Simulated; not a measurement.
Calculated with an electronic-structure code (gas phase, PBE0-D4/def2-TZVP geometries, no zero-point term in ΔE). CBS: MP2 limit from def2 TZ/QZ plus the TZ coupled-cluster correction, frozen cores. This one scheme is used for every species. Functionals use def2-TZVPP. Triplets are unrestricted, without spin–orbit coupling.

Reaction (formal loss of a carbene): `Cn1cccc1` → `[CH2]` (triplet) + pyrrole

Task: Is it downhill or uphill in electronic energy at CCSD(T)/CBS, and by how much? (Estimate.)

Result: Computed: Uphill: ΔE = +417.5 kJ/mol.

Task: What do these levels give: PBE-D4, r2SCAN, MP2/def2-SVP, MP2/def2-TZVPP, SCS-MP2/def2-QZVPP, MP2/CBS(def2)? (An estimate is asked.)

Result: The calculation gave: PBE-D4 425.1, r2SCAN 393.1, MP2/def2-SVP 416.6, MP2/def2-TZVPP 422.8, SCS-MP2/def2-QZVPP 430.3, MP2/CBS(def2) 432.0 kJ/mol.

Largest T1 diagnostic among the species: 0.011.

From BLYP to BHLYP (50 % exact exchange), in def2-TZVPP and without D4, ΔE moves by −5.9 kJ/mol. The D4 term adds +11.7 kJ/mol with B3LYP and +6.5 kJ/mol with PBE0; it sums over pairs of atoms, weighted by their polarisabilities, and B3LYP, whose exchange is more repulsive, gets the larger term. Leaving LDA and LC-ωPBE aside and taking each functional with its dispersion term where it has one, the values, not all of them listed here, spread over 38.5 kJ/mol, from r2SCAN0-D4 to ωB97X-V. LDA lies +74.6 kJ/mol from PBE without D4.

B3LYP here is the variant with VWN-RPA as its local correlation; programs differ in this.

Wall-clock times of runs on species here (3 to 13 atoms): LC-wPBE/def2-TZVPP single point (2 runs), 0.55 to 2.8 s each; r2SCAN0-D4/def2-TZVPP single point (3 runs), 0.81 to 5.5 s each; PBE0-D4/def2-TZVP relaxation (3 runs), 2.4 to 25 s each; PBE0-D4/def2-TZVP vibrational analysis (3 runs), 1.9 s to 3.4 min each. They ran on 2 to 4 threads of AMD EPYC 7R13 or Arm Neoverse V2 (where recorded). Some hosts were shared, and the program was a development build.
